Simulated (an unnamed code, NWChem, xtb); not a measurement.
**Redistribution: C3H8O + C2H2S → C3H8S + C2H2O**

Gas-phase species: C3H8O `CCCO`, singlet; C2H2S `C#CS`, singlet; C3H8S `CCCS`, singlet; C2H2O (ethynol) `C#CO`, singlet. The partners trade OH for SH; both sit on C, so the bond types are kept.

Shapes, held fixed at every level: PBE0-D4/def2-TZVP. Flexible molecules stand in one conformer, not always the lowest. Programs: unnamed code, NWChem 7.3.0, xtb 6.7.1. Electronic energies: no zero-point or thermal term.

Question: Estimate ΔE of this reaction.

Answer: The highest level, CCSD(T)/CBS estimate, gives ΔE = +20.5 kJ/mol; the levels span +7.0 to +21.4. The column of differences is taken from that level and isn't an error. No measured value is set beside it here. The CBS estimate extrapolates MP2 from def2-TZVPP and def2-QZVPP and adds CCSD(T) − MP2 in the triple-zeta set, cores frozen.

```csv
level,kind,ΔE (kJ/mol),less CCSD(T)/CBS estimate
GFN1-xTB,semi-empirical,+7.0,-13.5
HF/def2-SVP,Hartree–Fock,+15.6,-4.9
HF/def2-TZVPP,Hartree–Fock,+21.4,+0.9
PBE-D4/def2-TZVPP,GGA,+13.8,-6.7
r2SCAN-D4/def2-TZVPP,meta-GGA,+17.9,-2.6
PBE0-D4/def2-TZVPP,global hybrid,+13.1,-7.4
wB97M-V/def2-TZVPP,range-separated hybrid,+15.4,-5.1
CCSD/def2-TZVPP,coupled cluster or CI,+20.9,+0.4
CCSD(T)/CBS estimate,coupled cluster or CI,+20.5,0.0
```

The unnamed code was a development build.
